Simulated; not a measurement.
Input (PBE-QIDH/def2-TZVPD):

Input:
```yaml
crystal:
  periodic: [false, false, false]
  atoms:
    - {symbol: O, position_ang: [0.06503772, -0.68601455, 0.05727429]}
    - {symbol: C, position_ang: [-0.03288225, 0.83440006, 0.03073175]}
    - {symbol: C, position_ang: [1.42147281, -1.28712423, -0.01533926]}
    - {symbol: C, position_ang: [-1.48368758, 1.21030101, 0.00174931]}
    - {symbol: H, position_ang: [0.47728944, 1.12131012, 0.94601548]}
    - {symbol: H, position_ang: [0.52928146, 1.15356487, -0.84533226]}
    - {symbol: H, position_ang: [1.27766083, -2.36044626, 0.05765461]}
    - {symbol: H, position_ang: [1.89028205, -0.99298470, -0.95099819]}
    - {symbol: H, position_ang: [1.95495536, -0.90470467, 0.84810251]}
    - {symbol: H, position_ang: [-1.97704985, 0.87309367, -0.91220944]}
    - {symbol: H, position_ang: [-2.01557038, 0.83306845, 0.87432017]}
    - {symbol: H, position_ang: [-1.54411666, 2.30045640, 0.01467203]}
    - {symbol: H, position_ang: [-0.54245191, -1.08070251, -0.59326989]}
basis:
  gaussian:
    orbitals: def2-TZVPD
hamiltonian:
  xc: {name: PBE-QIDH}
total_charge: 1
magnetization: {spin_polarized: false}
correlation: {electrons: outside_noble_gas}
```

Output:

```
Functional definition: PBE-QIDH
integrals: 0.50 GiB planned
1647 factors; integrals over basis functions are off by at most 8.5e-4 eV
mean field: 1.36 GiB planned
mean field evaluation 1: about -5278.1936 eV, gradient 5.4e1 eV
mean field evaluation 2: about -5278.2330 eV, gradient 5.4e1 eV
mean field evaluation 4: about -5284.3107 eV, gradient 5.8e0 eV
mean field evaluation 8: about -5284.3726 eV, gradient 2.2e-1 eV
mean field evaluation 16: about -5284.3728 eV, gradient 6.6e-5 eV
mean field -5284.37278497 eV, -194.1971179710 hartree, gradient 2.4e-6 eV, S^2 0.000000; 0 other end points of the search recorded, 0 dependent functions left out
4 core orbitals not correlated
reference -5284.37279770 eV, -194.1971184390 hartree; 13, 13 occupied and 215, 215 virtual orbitals, 1647 factors
second order -22.62270793 eV of doubles, -0.00000000 eV of singles
Total energy: -5291.91370034 eV, -194.4742414997 hartree
```

It need not be the lowest isomer of its formula.
